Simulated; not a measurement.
An input meant for BH2(vinyl) (C₂H₅B) (charge 0, singlet; atoms displaced at random, 0.08 Å in each coordinate).

```yaml
crystal:
  periodic: [false, false, false]
  atoms:
    - {symbol: B, position_ang: [0.745927, 1.028609, -0.365814]}
    - {symbol: H, position_ang: [1.151708, 1.473159, -1.430884]}
    - {symbol: H, position_ang: [0.460692, 1.780055, 0.500189]}
    - {symbol: C, position_ang: [0.086866, -0.447135, -0.424016]}
    - {symbol: C, position_ang: [-0.851911, -0.787625, 0.433402]}
    - {symbol: H, position_ang: [0.234764, -1.068716, -1.178999]}
    - {symbol: H, position_ang: [-0.856792, -0.287700, 1.490066]}
    - {symbol: H, position_ang: [-1.186845, -1.826390, 0.630018]}
basis:
  gaussian: {orbitals: aug-cc-pVDZ}
hamiltonian: {xc: {name: HF}}
correlation: {method: mp2, frozen_orbitals: {B: 9}}
scf: {omitted_lower_state_checks: [starts]}
```

```sh
$ dft run in.yaml --threads 4 --pin off --events-out ev --progress --plain --max-ram 3916MiB
```

Shortened log:

```
Functional definition: HF
Error: "frozen_orbitals" has no count for H
```

Question: Something in this input is off. What?

Answer: Frozen orbitals are typed for one element alone, and the program wants a count for each (the count typed has to fit that element's core, too). The input was rejected before any iteration.

Cost: the run behind this (8 atoms in its input) lasted 0.05 s of wall time on 4 threads of Arm Neoverse V1. The host was shared, and the program was a development build.
